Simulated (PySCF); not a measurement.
Isomers of C5H6O, one GFN2-xTB conformer each. Single-point energies are computed at PBE0/pcSseg-1 (PySCF, gas phase, no added dispersion term), electronic only.

**Question.** Rank them by PBE0/pcSseg-1 energy, lowest first (kJ/mol).
A. 2-cyclopenten-1-one (`O=C1C=CCC1`)
B. `Cc1ccco1`

**Answer.** A (0.0), B (14.5).

As drawn, the lower has a C=O bond and a C=C bond outside aromatic rings, which the higher lacks; the higher has an aromatic ring, which the lower lacks. GFN2-xTB itself gives, in the same order: 39.2, 0.0. GFN2-xTB puts Cc1ccco1 lowest instead.

**Question.** Which frontier levels, dipoles and rotational constants go with these structures?

**Answer.** 
```json
{"SMILES": "O=C1C=CCC1", "HOMO (eV, PBE0/pcSseg-1)": "-7.10", "LUMO (eV)": "-1.34", "dipole (D)": "3.83", "A, B, C (MHz)": "7582, 3616, 2525"}
{"SMILES": "Cc1ccco1", "HOMO (eV, PBE0/pcSseg-1)": "-6.31", "LUMO (eV)": "0.50", "dipole (D)": "0.60", "A, B, C (MHz)": "8893, 3586, 2597"}
```

Of two timed runs behind this (PBE0/pcSseg-1 NMR shielding; inputs of 12 atoms), the shorter needed 11 s of wall time and the longer 17 s, on one thread (processor not recorded).
